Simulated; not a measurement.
Cost and result for the atomization energy of C3H4S, SMILES `CC1=CS1` (8 atoms, 8 bonds).

Total charge 0; spin multiplicity 1. All single points use the PBE0-D4/def2-TZVP geometry. Program: an electronic-structure code. All runs use 2 threads of an Arm Neoverse V2 on a shared host. Times are those of one run each, without the atoms' runs, and a repeat can differ threefold. Electronic energies, without spin–orbit coupling; frozen cores. CCSD(T)/CBS adds CCSD(T) − MP2 in def2-TZVPP to the MP2 limit, and its time is that of the two runs behind it. T1 = 0.011. HSE06 is the plane-wave form, built on full-range PBE exchange.

CCSD(T)/CBS is a level of theory with its own doubt, some kJ/mol a heavy atom from the limit and from the frozen cores, so smaller differences don't rank the functionals.

| level | functions | wall time |
| --- | --- | --- |
| LDA (SPW92)/def2-TZVPP | 191 | 1.1 s |
| revPBE-D4/def2-TZVPP | 191 | 1.7 s |
| CCSD(T)/def2-SVP | 80 | 1.9 s |
| PBE-D4/def2-TZVPP (with forces) | 191 | 2.1 s |
| HSE06-D4/def2-TZVPP | 191 | 2.3 s |
| CAM-B3LYP-D4/def2-TZVPP | 191 | 2.5 s |
| r2SCANh-D4/def2-TZVPP | 191 | 3.7 s |
| ωB97X-V/def2-TZVPP | 191 | 6.5 s |
| B97M-V/def2-TZVPP | 191 | 8 s |
| ωB97M-V/def2-TZVPP (with forces) | 191 | 9 s |
| MP2/def2-QZVPP | 361 | 17 s |
| CCSD(T)/def2-TZVPP | 191 | 43 s |
| CCSD(T)/CBS(def2) | – | 60 s |

Task: What atomization energy does each give, and how far from CCSD(T)/CBS? (Estimate.)

Result: Computed: 
| level | atomization (kcal/mol) | difference from CCSD(T)/CBS | per bond |
| --- | --- | --- | --- |
| LDA (SPW92)/def2-TZVPP | 872.4 | 124.9 | 15.6 |
| revPBE-D4/def2-TZVPP | 757.1 | 9.6 | 1.2 |
| CCSD(T)/def2-SVP | 708.1 | -39.4 | -4.9 |
| PBE-D4/def2-TZVPP (with forces) | 777.3 | 29.8 | 3.7 |
| HSE06-D4/def2-TZVPP | 760.2 | 12.7 | 1.6 |
| CAM-B3LYP-D4/def2-TZVPP | 748.4 | 0.9 | 0.1 |
| r2SCANh-D4/def2-TZVPP | 748.0 | 0.5 | 0.1 |
| ωB97X-V/def2-TZVPP | 749.7 | 2.2 | 0.3 |
| B97M-V/def2-TZVPP | 753.9 | 6.4 | 0.8 |
| ωB97M-V/def2-TZVPP (with forces) | 752.7 | 5.2 | 0.6 |
| MP2/def2-QZVPP | 757.4 | 9.9 | 1.2 |
| CCSD(T)/def2-TZVPP | 726.4 | -21.1 | -2.6 |
| CCSD(T)/CBS(def2) | 747.5 | 0.0 | 0.0 |

From PBE to PBE0 (25 % exact exchange), in def2-TZVPP and without D4, the atomization energy moves by −17.2 kcal/mol: exact exchange takes away binding that semilocal exchange gives to molecules. In def2-TZVPP, CCSD(T) changes the Hartree–Fock value by +197.5 kcal/mol (the triples alone add +15.4 kcal/mol) and MP2 changes it by +216.0 kcal/mol; breaking electron pairs costs correlation energy, which Hartree–Fock lacks. At CCSD(T), def2-SVP lies −39.4 kcal/mol from the extrapolated value and def2-TZVPP −21.1 kcal/mol: correlation converges slowly with the basis, and small sets miss more of it in the bonded molecule than in its fragments.
